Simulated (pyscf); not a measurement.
NH₃ + H₃Si–O–Ti(Cl)(Cl)–Cl -> H₂N–Ti(Cl)(Cl)–Cl + HO–SiH₃, a four-centre exchange (singlet surface; H–N, O–Ti broken, N–Ti, H–O formed). PySCF, gas phase, ωB97X-D3(BJ)/def2-SVP geometries. Energies in kcal/mol from the separated reactants.

Small-basis levels: PySCF, no dispersion term, spherical d functions. AM1 to PM7: differences of heats of formation from MOPAC, which are fitted to 298 K values and so differ in kind from electronic energies by zero-point and thermal terms. Cost: rough CPU time at the saddle relative to B3LYP/6-31G*+LANL2DZ, from one job on a shared machine.

| level | barrier | reaction energy | cost |
|---|---|---|---|
| HF/STO-3G | … | +50.8 | 0.05 |
| HF/3-21G | 12.7 | +28.6 | 0.10 |
| B3LYP/STO-3G | … | +54.7 | 0.5 |
| B3LYP/LANL2DZ | 14.9 | +21.8 | 0.6 |
| M06-2X/6-31G*+LANL2DZ | 12.3 | +17.6 | 3 |
| PBE/def2-SVP | 13.2 | +19.6 | 2 |
| PM6 | 48.2 | +33.4 | – |
| ωB97M-D3(BJ)/def2-TZVP | … | +19.1 | – |

**Question.** Fill in the missing entries.

**Answer.** 
- HF/STO-3G, barrier: 12.4
- B3LYP/STO-3G, barrier: 0.5
- ωB97M-D3(BJ)/def2-TZVP, barrier: 20.0

Against the last row the barrier runs from -19.5 (B3LYP/STO-3G) to +28.2 kcal/mol (PM6). At HF/STO-3G, HF/3-21G, B3LYP/STO-3G, B3LYP/LANL2DZ, M06-2X/6-31G*+LANL2DZ, PBE/def2-SVP this geometry lies under one side, so the entry may be no barrier of that level: it is a single point on another level's saddle. ωB97M-D3(BJ)/def2-TZVP has limits of its own. On the reactant side the descent ends in an adduct with a N–Ti contact, 20.4 kcal/mol under the separated species and 38.2 kcal/mol under the saddle at ωB97X-D3(BJ)/def2-TZVP. On the product side the descent ends in an adduct with a O–Ti contact, 14.2 kcal/mol under the separated species and 11.8 kcal/mol under the saddle at ωB97X-D3(BJ)/def2-TZVP. What is counted as formed (N–Ti) is already present as a longer contact in the reactant adduct; forming that adduct is a step of its own. What is counted as broken (O–Ti) persists as a longer contact in the product adduct; parting that adduct is a step of its own. At ωB97X-D3(BJ)/def2-TZVP the barrier from the zero used here is 17.8 kcal/mol. One saddle was located; it need not be the lowest between these sides.
